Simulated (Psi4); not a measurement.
# C5H10 (1-pentene) at B2PLYP/6-31G(d) (density fitting for correlation, spherical functions), part 2 of 2

Psi4 1.11.

## 3. The distorted shape at the same level

The input, run.py:

```python
import psi4

psi4.set_memory('1600 MB')
psi4.set_num_threads(1)
psi4.set_output_file('psi4.out', False)

geom = psi4.geometry("""
C
C 1 1.5244
C 2 1.492027 1 125.47716
C 3 1.52928 2 113.01307 1 -119.82719
C 4 1.518528 3 113.18954 2 65.65208
H 1 1.083901 2 121.70445 3 179.91872
H 1 1.086003 6 116.9802 2 -179.72956
H 2 1.089913 3 115.7113 4 59.5236
H 3 1.096745 2 108.88402 8 -61.27557
H 3 1.095479 9 106.79334 2 118.23542
H 4 1.094605 5 109.73623 3 -121.66922
H 4 1.096119 11 106.13756 3 -117.16711
H 5 1.093913 4 110.92142 11 -61.46489
H 5 1.092458 13 107.38149 4 121.77006
H 5 1.092318 14 108.00929 13 -115.95771
symmetry c1
no_reorient
no_com
""")

options = {'basis': '6-31G*', 'puream': True, 'e_convergence': 1e-09, 'd_convergence': 1e-08, 'scf_type': 'pk', 'dft_radial_points': 99, 'dft_spherical_points': 590, 'num_frozen_docc': 5}
psi4.set_options(options)

energy_value, wavefunction = psi4.energy('b2plyp', return_wfn=True)
print(f'total energy {energy_value:.8f} hartree = {energy_value * 27.211386:.5f} eV')
```

Command:

```bash
python run.py
```

psi4.out:

```text
Psi4 1.11 release

   => Loading Basis Set <=

    Name: 6-31G*
    Role: ORBITAL
    Keyword: BASIS

         ---------------------------------------------------------
                                   SCF
                              RKS Reference
                        1 Threads,   1525 MiB Core
         ---------------------------------------------------------

  ==> Geometry <==

    Molecular point group: c1
    Full point group: C1

    Geometry (in Angstrom), charge = 0, multiplicity = 1:

       Center              X                  Y                   Z               Mass
    ------------   -----------------  -----------------  -----------------  -----------------
         C            0.785375244275     0.817659912885    -1.970883800613    12.000000000000
         C            0.785375244275     0.817659912885    -0.446483800613    12.000000000000
         C            0.785375244275    -0.397367710668     0.419456406752    12.000000000000
         C           -0.435736153082    -0.477904995641     1.336570368794    12.000000000000
         C           -1.740893254078    -0.653404789653     0.580467167633    12.000000000000
         H            0.784067078292     1.739809758490    -2.540514671224     1.007825032230
         H            0.791259496617    -0.110120673556    -2.535322526257     1.007825032230
         H            0.774248559344     1.772615595349     0.078726813313     1.007825032230
         H            1.689679786415    -0.391019276213     1.039974406065     1.007825032230
         H            0.837674124760    -1.294527555499    -0.206996527924     1.007825032230
         H           -0.297625393386    -1.310377935214     2.033760679226     1.007825032230
         H           -0.482135571220     0.429048765370     1.950377204488     1.007825032230
         H           -1.730362676458    -1.575343941298    -0.008228814320     1.007825032230
         H           -1.911963759635     0.174045517373    -0.112010523918     1.007825032230
         H           -2.592073643434    -0.703902206057     1.263182751780     1.007825032230

  Running in c1 symmetry.

  Rotational constants: A =      0.29239  B =      0.09633  C =      0.08189 [cm^-1]
  Rotational constants: A =   8765.72490  B =   2887.95788  C =   2454.97507 [MHz]
  Nuclear repulsion =  170.407525731196586

  Charge       = 0
  Multiplicity = 1
  Electrons    = 40
  Nalpha       = 20
  Nbeta        = 20

  ==> Algorithm <==

  SCF Algorithm Type is PK.
  DIIS enabled.
  MOM disabled.
  Fractional occupation disabled.
  Guess Type is SAD.
  Energy threshold   = 1.00e-09
  Density threshold  = 1.00e-08
  Integral threshold = 1.00e-12

  ==> Primary Basis <==

  Basis Set: 6-31G*
    Blend: 6-31G*
    Number of shells: 50
    Number of basis functions: 90
    Number of Cartesian functions: 95
    Spherical Harmonics?: true
    Max angular momentum: 2

  ==> DFT Potential <==

   => LibXC <=

    Version 7.1.2

   => Composite Functional: B2PLYP <=

    B2PLYP Double Hybrid Exchange-Correlation Functional

    Deriv               =              1
    GGA                 =           TRUE
    Meta                =          FALSE

    Exchange Hybrid     =           TRUE
    MP2 Hybrid          =           TRUE

   => Exchange Functionals <=

    0.4700     XC_GGA_X_B88

   => Exact (HF) Exchange <=

    0.5300               HF

   => Correlation Functionals <=

    0.7300     XC_GGA_C_LYP

   => MP2 Correlation <=

    0.2700       MP2

   => LibXC Density Thresholds  <==

    XC_GGA_C_LYP:  1.00E-14
    XC_GGA_X_B88:  1.00E-15

   => Molecular Quadrature <=

    Radial Scheme          =       TREUTLER
    Pruning Scheme         =           NONE
    Nuclear Scheme         =       TREUTLER

    Blocking Scheme        =         OCTREE
    BS radius alpha        =              1
    Pruning alpha          =              1
    Radial Points          =             99
    Spherical Points       =            590
    Total Points           =         814560
    Total Blocks           =           5631
    Max Points             =            256
    Max Functions          =             89
    Weights Tolerance      =       1.00E-15

  ==> Integral Setup <==

  Using in-core PK algorithm.
   Calculation information:
      Number of atoms:                  15
      Number of AO shells:              50
      Number of primitives:            115
      Number of atomic orbitals:        95
      Number of basis functions:        90

      Integral cutoff                 1.00e-12
      Number of threads:                 1

  Performing in-core PK
  Using 16773120 doubles for integral storage.
  We computed 748077 shell quartets total.
  Whereas there are 813450 unique shell quartets.

  ==> DiskJK: Disk-Based J/K Matrices <==

    J tasked:                  Yes
    K tasked:                  Yes
    wK tasked:                  No
    Memory [MiB]:              500
    Schwarz Cutoff:          1E-12

  Cached 33.3% of DFT collocation blocks in 0.573 [GiB].

  Minimum eigenvalue in the overlap matrix is 5.2653505708E-03.
  Reciprocal condition number of the overlap matrix is 9.6896539073E-04.
    Using symmetric orthogonalization.

  ==> Pre-Iterations <==

  SCF Guess: Superposition of Atomic Densities via on-the-fly atomic UHF (no occupation information).

   -------------------------
    Irrep   Nso     Nmo
   -------------------------
     A         90      90
   -------------------------
    Total      90      90
   -------------------------

  ==> Iterations <==

                        Total Energy        Delta E     RMS |[F,P]|

   @RKS iter SAD:  -194.93646819772457   -1.94936e+02   0.00000e+00
   @RKS iter   1:  -195.81584650345286   -8.79378e-01   6.53633e-03 DIIS/ADIIS
   @RKS iter   2:  -195.90525940988422   -8.94129e-02   5.10504e-03 DIIS/ADIIS
   @RKS iter   3:  -196.01699367723924   -1.11734e-01   4.81828e-04 DIIS/ADIIS
   @RKS iter   4:  -196.01749202528751   -4.98348e-04   3.61379e-04 DIIS/ADIIS
   @RKS iter   5:  -196.01805096462400   -5.58939e-04   8.67931e-05 DIIS
   @RKS iter   6:  -196.01808277436018   -3.18097e-05   1.53185e-05 DIIS
   @RKS iter   7:  -196.01808384927097   -1.07491e-06   3.06667e-06 DIIS
   @RKS iter   8:  -196.01808389740006   -4.81291e-08   8.20085e-07 DIIS
   @RKS iter   9:  -196.01808390080271   -3.40265e-09   3.18245e-07 DIIS
   @RKS iter  10:  -196.01808390133760   -5.34897e-10   9.44192e-08 DIIS
   @RKS iter  11:  -196.01808390139720   -5.96003e-11   2.11232e-08 DIIS
   @RKS iter  12:  -196.01808390140022   -3.01270e-12   5.94951e-09 DIIS
  Energy and wave function converged.

  ==> Post-Iterations <==

   Electrons on quadrature grid:
      Ntotal   =   39.9999962860 ; deviation = -3.714e-06

    Orbital Energies [Eh]
    ---------------------

    Doubly Occupied:

       1A    -10.643951     2A    -10.629794     3A    -10.614962
       4A    -10.611056     5A    -10.596218     6A     -0.916610
       7A     -0.835699     8A     -0.769168     9A     -0.688587
      10A     -0.637478    11A     -0.522563    12A     -0.519062
      13A     -0.500922    14A     -0.463945    15A     -0.442575
      16A     -0.419539    17A     -0.403067    18A     -0.387463
      19A     -0.385868    20A     -0.262376

    Virtual:

      21A      0.052675    22A      0.159882    23A      0.184696
      24A      0.191509    25A      0.209048    26A      0.218213
      27A      0.235762    28A      0.239726    29A      0.248668
      30A      0.258169    31A      0.261446    32A      0.304059
      33A      0.321794    34A      0.375373    35A      0.405426
      36A      0.574799    37A      0.596648    38A      0.609912
      39A      0.621619    40A      0.636190    41A      0.690743
      42A      0.707991    43A      0.728349    44A      0.751238
      45A      0.768238    46A      0.806407    47A      0.826869
      48A      0.900489    49A      0.923808    50A      0.964156
      51A      0.982702    52A      0.988586    53A      1.000551
      54A      1.028528    55A      1.044425    56A      1.053238
      57A      1.066448    58A      1.084988    59A      1.106678
      60A      1.123758    61A      1.163466    62A      1.253081
      63A      1.351684    64A      1.486986    65A      1.589815
      66A      1.597421    67A      1.682450    68A      1.730287
      69A      1.795963    70A      1.859796    71A      1.879448
      72A      1.977554    73A      2.032261    74A      2.064781
      75A      2.108817    76A      2.148540    77A      2.167097
      78A      2.230797    79A      2.251877    80A      2.320065
      81A      2.386359    82A      2.428133    83A      2.465882
      84A      2.524044    85A      2.585009    86A      2.609532
      87A      2.731304    88A      2.818187    89A      2.835832
      90A      2.928124

    Final Occupation by Irrep:
              A
    DOCC [    20 ]
    NA   [    20 ]
    NB   [    20 ]

  @RKS Final Energy:  -196.01808390140022

   => Energetics <=

    Nuclear Repulsion Energy =            170.4075257311965856
    One-Electron Energy =                -599.7491350668313999
    Two-Electron Energy =                 248.0607173645092587
    DFT Exchange-Correlation Energy =     -14.7371919302746619
    Empirical Dispersion Energy =           0.0000000000000000
    VV10 Nonlocal Energy =                  0.0000000000000000
    Total Energy =                       -196.0180839014002174

Computation Completed

Properties will be evaluated at   0.000000,   0.000000,   0.000000 [a0]

Properties computed using the SCF density matrix

 Multipole Moments:

 ------------------------------------------------------------------------------------
     Multipole            Electronic (a.u.)      Nuclear  (a.u.)        Total (a.u.)
 ------------------------------------------------------------------------------------

 L = 1.  Multiply by 2.5417464519 to convert [e a0] to [Debye]
 Dipole X            :          2.0057348           -2.0035898            0.0021450
 Dipole Y            :          1.1427023           -1.1903724           -0.0476701
 Dipole Z            :         -0.7389931            0.9027351            0.1637420
 Magnitude           :                                                    0.1705535

 ------------------------------------------------------------------------------------

	total time  =         40 seconds =       0.67 minutes

   => Loading Basis Set <=

    Name: (6-31G* AUX)
    Role: RIFIT
    Keyword: DF_BASIS_MP2

	 --------------------------------------------------------
	                          DF-MP2
	      2nd-Order Density-Fitted Moller-Plesset Theory
	              RMP2 Wavefunction,   1 Threads

	 --------------------------------------------------------

   => Auxiliary Basis Set <=

  Basis Set: (6-31G* AUX)
    Blend: CC-PVDZ-RI
    Number of shells: 150
    Number of basis functions: 420
    Number of Cartesian functions: 480
    Spherical Harmonics?: true
    Max angular momentum: 3

	 --------------------------------------------------------
	                 NBF =    90, NAUX =   420
	 --------------------------------------------------------
	   CLASS    FOCC     OCC    AOCC    AVIR     VIR    FVIR
	   PAIRS       5      20      15      70      70       0
	 --------------------------------------------------------

	-----------------------------------------------------------
	 ==================> DF-MP2 Energies <====================
	-----------------------------------------------------------
	 Reference Energy          =    -196.0180839014002174 [Eh]
	 Singles Energy            =      -0.0000000000000000 [Eh]
	 Same-Spin Energy          =      -0.1896165328643028 [Eh]
	 Opposite-Spin Energy      =      -0.6167490253859155 [Eh]
	 Correlation Energy        =      -0.8063655582502183 [Eh]
	 Total Energy              =    -196.8244494596504239 [Eh]
	-----------------------------------------------------------
	 ================> DF-SCS-MP2 Energies <==================
	-----------------------------------------------------------
	 SCS Same-Spin Scale       =       0.3333333333333333 [-]
	 SCS Opposite-Spin Scale   =       1.2000000000000000 [-]
	 SCS Same-Spin Energy      =      -0.0632055109547676 [Eh]
	 SCS Opposite-Spin Energy  =      -0.7400988304630985 [Eh]
	 SCS Correlation Energy    =      -0.8033043414178661 [Eh]
	 SCS Total Energy          =    -196.8213882428180739 [Eh]
	-----------------------------------------------------------

    B2PLYP Energy Summary
    ---------------------
    DFT Reference Energy                  =  -196.0180839014002174
    Scaled MP2 Correlation                =    -0.2177187007275589
    @Final double-hybrid DFT total energy =  -196.2358026021277624

	total time  =          1 seconds =       0.02 minutes
```

On the terminal:

```text
total energy -196.23580260 hartree = -5339.84817 eV
```

It took 42 s on 1 thread of Intel Xeon Platinum 8259CL at 2.50GHz (Skylake/Cascade Lake), shared host; peak memory 1 GiB.

## 4. Outcome

What follows sums up all 2 parts.

Level: B2PLYP/6-31G* (density fitting for correlation, spherical functions), 5 core orbitals frozen.

```
                                                         quantity          value
                                        first shape: total energy  -196.26410 Eh
                   first shape: HOMO energy (SCF part's orbitals)       -8.00 eV
                   first shape: LUMO energy (SCF part's orbitals)        2.52 eV
                 first shape: HOMO–LUMO gap (SCF part's orbitals)       10.52 eV
                                    distorted shape: total energy  -196.23580 Eh
               distorted shape: HOMO energy (SCF part's orbitals)       -7.14 eV
               distorted shape: LUMO energy (SCF part's orbitals)        1.43 eV
             distorted shape: HOMO–LUMO gap (SCF part's orbitals)        8.57 eV
energy change with the C1–C2 bond stretched from 1.326 to 1.524 Å       0.770 eV
```

**Reading.** With the C1–C2 bond stretched from 1.326 to 1.524 Å the energy rises by 0.77 eV (74.3 kJ/mol). The first shape isn't relaxed at this level, so the change isn't measured from a minimum.
